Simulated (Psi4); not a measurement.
# M06-2X/cc-pVTZ run of CH3Al (SMILES C[Al])

Aim: the vertical singlet–triplet gap of CH3Al at M06-2X/cc-pVTZ, from 2 runs. 

The results are computed with Psi4 1.11.

2 further runs of the same task are left out: 2 that didn't finish.

### Step 1. The molecule

CH3Al: 5 atoms, total charge 0, spin state singlet. As SMILES, `C[Al]`. The shape is that of a PBE0-D4/def2-TZVP optimisation.

Bond lengths: C1–Al2 1.988 Å, C1–H3 1.098 Å, C1–H4 1.098 Å, C1–H5 1.098 Å. Angles: Al2–C1–H3 111.8°, Al2–C1–H4 111.8°, Al2–C1–H5 111.8°, H3–C1–H4 107.1°, H3–C1–H5 107.1°, H4–C1–H5 107.1°.

### Step 2. Energy and gradient at M06-2X/cc-pVTZ

Input file ch3al.dat:

```
memory 2200 mb

molecule {
  0 1
  C     -0.24796986    -0.10867815     0.10204521
  Al     2.97195338     1.30247483    -1.22308744
  H     -0.43603541    -2.13059062    -0.32459826
  H     -0.38758283     0.09427844     2.16235691
  H     -1.90036528     0.84251550    -0.71671643
  units au
  symmetry c1
  no_reorient
  no_com
}

set {
  reference            rks
  puream               true
  e_convergence        1e-09
  d_convergence        1e-08
  scf_type             pk
  dft_radial_points    99
  dft_spherical_points 590
}

e_tot, wfn = gradient('m06-2x/cc-pVTZ', return_wfn=True)
```

The run is started by

```console
$ psi4 -n 1 ch3al.dat ch3al.out
```

ch3al.out:

```text
[...]
  Running in c1 symmetry.
[...]
  Nuclear repulsion =   38.261471716125293
[...]
  Multiplicity = 1
[...]
  Nalpha       = 11
  Nbeta        = 11
[...]
    Number of basis functions: 106
[...]
   @RKS iter   1:  -282.04652633843017   -3.90725e-01   6.73944e-03 DIIS/ADIIS
[...]
   @RKS iter  10:  -282.28919091094116   -3.12639e-12   1.24652e-09 DIIS
[...]
    Orbital Energies [Eh]
    ---------------------
    Doubly Occupied:
       1A    -56.869525     2A    -10.489636     3A     -4.375711
       4A     -2.875885     5A     -2.875885     6A     -2.871568
       7A     -0.756123     8A     -0.446125     9A     -0.446123
      10A     -0.396926    11A     -0.237391
[...]
  @RKS Final Energy:  -282.28919091094116
   => Energetics <=
    Nuclear Repulsion Energy =             38.2614717161252926
    One-Electron Energy =                -466.0509795235311117
    Two-Electron Energy =                 157.4677334115791325
    DFT Exchange-Correlation Energy =     -11.9674165151144454
    Empirical Dispersion Energy =           0.0000000000000000
    VV10 Nonlocal Energy =                  0.0000000000000000
    Total Energy =                       -282.2891909109411017
[...]
 Multipole Moments:
 ------------------------------------------------------------------------------------
     Multipole            Electronic (a.u.)      Nuclear  (a.u.)        Total (a.u.)
 ------------------------------------------------------------------------------------
 L = 1.  Multiply by 2.5417464519 to convert [e a0] to [Debye]
 Dipole X            :        -34.6016055           34.4235913           -0.1780142
 Dipole Y            :        -15.1643360           15.0863072           -0.0780288
 Dipole Z            :         14.2400843          -14.1668232            0.0732611
 Magnitude           :                                                    0.2077131
[...]
  -Total Gradient:
     Atom            X                  Y                   Z
    ------   -----------------  -----------------  -----------------
       1        0.001953531936     0.000855484165    -0.000803343119
       2       -0.000794697883    -0.000348280482     0.000327052509
       3        0.000030046760    -0.001746763926    -0.000461687401
       4        0.000072753585     0.000269187062     0.001784266309
       5       -0.001300305914     0.000942316016    -0.000823489222
[...]
```

It took 62 s on 1 thread of Intel Xeon Platinum 8259CL at 2.50GHz (Skylake/Cascade Lake), shared host; peak memory 1.2 GiB.

### Step 3. The triplet: the energy at UM06-2X/cc-pVTZ

Input file input.json:

```json
{
  "schema_name": "qcschema_input",
  "schema_version": 1,
  "molecule": {
    "schema_name": "qcschema_molecule",
    "schema_version": 2,
    "symbols": ["C", "Al", "H", "H", "H"],
    "geometry": [-0.24796986, -0.10867815, 0.10204521, 2.97195338, 1.30247483, -1.22308744, -0.43603541, -2.13059062, -0.32459826, -0.38758283, 0.09427844, 2.16235691, -1.90036528, 0.8425155, -0.71671643],
    "molecular_charge": 0,
    "molecular_multiplicity": 3,
    "fix_symmetry": "c1",
    "fix_com": true,
    "fix_orientation": true
  },
  "driver": "energy",
  "model": {
    "method": "m06-2x",
    "basis": "cc-pVTZ"
  },
  "keywords": {
    "reference": "uks",
    "puream": true,
    "e_convergence": 1e-09,
    "d_convergence": 1e-08,
    "scf_type": "pk",
    "dft_radial_points": 99,
    "dft_spherical_points": 590,
    "maxiter": 100,
    "scf_properties": ["DIPOLE", "MAYER_INDICES", "MULLIKEN_CHARGES"]
  }
}
```

The run is started by

```console
$ psi4 --qcschema input.json -n 1 --memory 2200MB
```

stdout:

```text
[...]
  Running in c1 symmetry.
[...]
  Nuclear repulsion =   38.261471716125293
[...]
  Multiplicity = 3
[...]
  Nalpha       = 12
  Nbeta        = 10
[...]
    Number of basis functions: 106
[...]
   @UKS iter   1:  -281.96624942090955   -3.10448e-01   6.52894e-03 ADIIS/DIIS
[...]
   @UKS iter  13:  -282.21193682820791   -6.25278e-12   6.16108e-09 DIIS
[...]
   @S^2 Observed:                2.003063920E+00
[...]
    Orbital Energies [Eh]
    ---------------------
    Alpha Occupied:
       1A    -56.889472     2A    -10.530103     3A     -4.394292
       4A     -2.896945     5A     -2.895332     6A     -2.894326
       7A     -0.780977     8A     -0.467488     9A     -0.466514
      10A     -0.432915    11A     -0.286736    12A     -0.156617
    Alpha Virtual:
      13A     -0.040026    14A      0.052583    15A      0.126751
      16A      0.132293    17A      0.134175    18A      0.167650
      19A      0.182880    20A      0.191393    21A      0.205990
      22A      0.211354    23A      0.235385    24A      0.239391
      25A      0.247441    26A      0.357945    27A      0.359771
[...]
  @UKS Final Energy:  -282.21193682820791
   => Energetics <=
    Nuclear Repulsion Energy =             38.2614717161252926
    One-Electron Energy =                -465.5695173536735183
    Two-Electron Energy =                 157.0432278941537163
    DFT Exchange-Correlation Energy =     -11.9471190848134459
    Empirical Dispersion Energy =           0.0000000000000000
    VV10 Nonlocal Energy =                  0.0000000000000000
    Total Energy =                       -282.2119368282079108
[...]
 Multipole Moments:
 ------------------------------------------------------------------------------------
     Multipole            Electronic (a.u.)      Nuclear  (a.u.)        Total (a.u.)
 ------------------------------------------------------------------------------------
 L = 1.  Multiply by 2.5417464519 to convert [e a0] to [Debye]
 Dipole X            :        -34.5423346           34.4235913           -0.1187434
 Dipole Y            :        -15.1544423           15.0863072           -0.0681351
 Dipole Z            :         14.2051730          -14.1668232            0.0383498
 Magnitude           :                                                    0.1421728
[...]
  Mulliken Charges: (a.u.)
   Center  Symbol    Alpha    Beta     Spin     Total
       1     C     3.30284  3.08298  0.21986 -0.38582
       2    AL     7.39270  5.61861  1.77409 -0.01131
       3     H     0.43313  0.42880  0.00433  0.13808
       4     H     0.43612  0.43573  0.00040  0.12815
       5     H     0.43521  0.43388  0.00133  0.13091
   Total alpha = 12.00000, Total beta = 10.00000, Total charge =  0.00000
  Mayer Bond Indices:
  Total Bond Index:
[...]
```

The result, in JSON:

```text
{
 "driver": "energy",
 "model": {
  "method": "m06-2x",
  "basis": "cc-pVTZ"
 },
 "success": true,
 "return_result": -282.2119368282079,
 "properties": {
  "calcinfo_nbasis": 106,
  "calcinfo_nmo": 106,
  "calcinfo_nalpha": 12,
  "calcinfo_nbeta": 10,
  "calcinfo_natom": 5,
  "nuclear_repulsion_energy": 38.26147171612529,
  "return_energy": -282.2119368282079,
  "scf_one_electron_energy": -465.5695173536735,
  "scf_two_electron_energy": 157.04322789415372,
  "scf_xc_energy": -11.947119084813446,
  "scf_dipole_moment": [-0.11874338283949015, -0.06813513048244246, 0.038349780897942054],
  "scf_total_energy": -282.2119368282079,
  "scf_iterations": 13
 }
}
```

Run time: 76 s. Hardware: 1 thread of Intel Xeon Platinum 8259CL at 2.50GHz (Skylake/Cascade Lake), shared host; peak memory 1.2 GiB.

### Step 4. Outcome

Level: M06-2X/cc-pVTZ.

| quantity | value |
| --- | --- |
| singlet: total energy | -282.28919 Eh |
| singlet: dipole moment | 0.53 D |
| singlet: HOMO energy | -6.46 eV |
| singlet: LUMO energy | -0.62 eV |
| singlet: HOMO–LUMO gap | 5.84 eV |
| singlet: largest force on an atom | 0.117 eV/Å |
| triplet: total energy | -282.21194 Eh |
| triplet: dipole moment | 0.36 D |
| triplet: HOMO energy (highest over α and β) | -4.26 eV |
| triplet: LUMO energy (lowest over α and β) | -3.71 eV |
| triplet: ⟨S²⟩ | 2.003 |
| vertical energy of the triplet above the singlet | 2.102 eV |

At this shape the triplet lies 2.10 eV (203 kJ/mol) above the singlet.
